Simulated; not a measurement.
Reaction (substitution at a C–Si bond): `C[SiH2]C` + `c1cc[nH]c1` → `Cn1cccc1` + `C[SiH3]`

Gas-phase electronic energies from the program, PBE0-D4/def2-TZVP geometries. CCSD(T)/CBS is the MP2 limit (def2-TZVPP, def2-QZVPP) plus CCSD(T) − MP2 in def2-TZVPP, frozen cores. This one scheme is used for every species. DFT in def2-TZVPP. HSE06 is defined as in plane-wave codes.

```csv
level,ΔE (kJ/mol),difference from CCSD(T)/CBS
revPBE-D4,54.5,-5.3
BLYP-D4,53.4,-6.4
r2SCAN0-D4,61.8,2.0
CAM-B3LYP-D4,55.7,-4.1
HSE06,60.5,0.7
BHLYP,57.4,-2.4
RPA@PBE/def2-TZVPP,49.6,-10.2
HF/def2-SVP,44.2,-15.6
CCSD(T)/def2-SVP,39.8,-20.0
CCSD(T)/def2-TZVPP,56.1,-3.7
CCSD(T)/CBS,59.8,0
```

Largest T1 diagnostic among the species: 0.011.

At CCSD(T), def2-SVP lies −20.0 kJ/mol from the extrapolated value and def2-TZVPP −3.7 kJ/mol. Leaving LDA and LC-ωPBE aside and taking each functional with its dispersion term where it has one, the values spread over 8.4 kJ/mol, from BLYP-D4 to r2SCAN0-D4. LDA lies −3.7 kJ/mol from PBE without D4.

CCSD(T)/CBS has its own doubt, a few kJ/mol and more with outer-core shells, so smaller differences from it don't rank the levels.

Wall-clock times of runs on species here (8 to 13 atoms): BLYP-D4/def2-TZVPP single point (4 runs), 0.65 to 2.4 s each; PBE0-D4/def2-TZVP vibrational analysis (4 runs), 18 s to 3.4 min each. They ran on 2 to 4 threads of Arm Neoverse V2 (where recorded). Some hosts were shared, so the times are rough. The program was a development build.
